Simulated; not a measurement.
The input, for the program:

```yaml
crystal:
  periodic: [false, false, false]
  atoms:
    - {symbol: B, position_ang: [0.000000, -0.113512, 0.796610]}
    - {symbol: C, position_ang: [0.000000, -0.053254, -0.729040]}
    - {symbol: H, position_ang: [0.000000, 1.100102, 1.610035]}
    - {symbol: H, position_ang: [0.000000, 0.751996, -1.467034]}
basis:
  gaussian: {orbitals: "6-31G*"}
magnetization: {spin_polarized: false, initial_magnetization: 3}
correlation: {active_space: {ras: {orbitals: [5, 3, 26], electrons: 33, max_holes: 2, max_particles: 2}, fixed_orbitals: true}}
scf: {lower_state_search: full}
```

```sh
$ dft run in.yaml --threads 1 --pin off --events-out ev --progress --plain --max-ram 2393MiB
```

(1) What does the program do with this input?

Answers

(1) Stopped by an error. The input was made wrong on purpose (electron count of the space is wrong), so the run isn't a sound calculation of what was asked.
```
349 factors; integrals over basis functions are off by at most 9.2e-4 eV
mean field evaluation 1: about -1726.9713 eV, gradient 1.1e1 eV
mean field evaluation 2: about -1726.9737 eV, gradient 1.1e1 eV
mean field evaluation 4: about -1728.5535 eV, gradient 1.2e0 eV
mean field evaluation 8: about -1728.5783 eV, gradient 8.9e-4 eV
mean field evaluation 16: about -1647.0978 eV, gradient 9.4e1 eV
mean field evaluation 32: about -1727.3863 eV, gradient 7.4e0 eV
mean field evaluation 64: about -1686.4408 eV, gradient 7.8e1 eV
mean field -1728.57826255 eV, -63.5240794763 hartree, gradient 4.5e-6 eV, S^2 3.750000; 5 other end points of the search recorded, 0 dependent functions left out
reference -1728.57826255 eV, -63.5240794763 hartree; 8, 5 occupied and 26, 29 virtual orbitals, 349 factors
Error: 33 electrons in 34 orbitals form no window around the highest filled level of the reference
```

Timing: the run behind this (4 atoms in its input) lasted 0.21 s of wall time on one thread of Arm Neoverse V2. The host was shared, so the time is rough. The program was a development build.
